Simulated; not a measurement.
A nudged elastic band was laid between two geometries of ClH$_{4}$NSi (7 atoms, charge 0, multiplicity 1).

Method: RKS PBE0-D4/cc-pVDZ.

| Property | Result |
| --- | --- |
| movable images | 5 |
| climbing image | yes |
| spring | 5.0 eV/Å² |
| optimiser | quadratic models (default) |
| start path | through a guess of the saddle point |
| force threshold | 0.03 eV/Å |
| iteration limit | 60 |
| end points | relaxed |

Image 0:

```xyz
7
Properties=species:S:1:pos:R:3
Si 0.237 -0.004 0.349
H -0.145 0.314 1.754
N 1.956 -0.177 0.279
H 2.357 -0.462 -0.611
H 2.514 0.579 0.670
Cl -0.550 1.554 -0.827
H -0.383 -1.257 -0.166
```

Image 6:

```xyz
7
Properties=species:S:1:pos:R:3
Si -0.462 -0.438 0.195
H 1.558 0.519 1.569
N 1.502 0.026 0.676
H 2.104 -0.799 0.739
H 1.884 0.650 -0.039
Cl -0.701 1.600 -0.571
H 0.101 -1.011 -1.122
```

(1) What changes between the two ends?

(2) What energy profile does the band end with?

(3) What is the geometry of the highest image?

Results:

(1) Bonds broken: Si1–H2. Bonds formed: H2–N3.

(2) The run converged. The highest image is number 3 of 0 to 6, 2.92 eV above the first end and 1.80 eV above the last; the last end lies 1.12 eV above the first. Neighbouring images differ by up to 1.7 eV, so the band resolves the path poorly. A vibrational analysis at the climbing image gives one clearly imaginary mode, 1510i cm⁻¹: a first-order saddle point. The orbitals stay closed-shell, which can raise the energy where a bond breaks towards radicals; this wasn't checked here.

```csv
image,path coordinate (Å),energy (eV),Si1–H2 (Å),H2–N3 (Å)
0,0.00,0.00,1.49,2.61
1,0.52,0.33,1.48,2.31
2,1.05,1.63,1.50,1.88
3,1.57,2.92,1.63,1.40
4,2.53,1.22,2.45,1.02
5,3.48,1.14,2.66,1.02
6,4.44,1.12,2.62,1.02
```

(3) 
```xyz
7
Properties=species:S:1:pos:R:3
Si -0.136 0.140 0.356
H 0.936 -0.133 1.557
N 1.734 -0.050 0.415
H 2.326 -0.674 -0.144
H 2.246 0.795 0.669
Cl -0.654 1.624 -1.066
H -0.466 -1.155 -0.340
```

Time of the run: 3.4 min on 1 thread of Arm Neoverse V1 (shared host), peak memory 0.14 GiB.
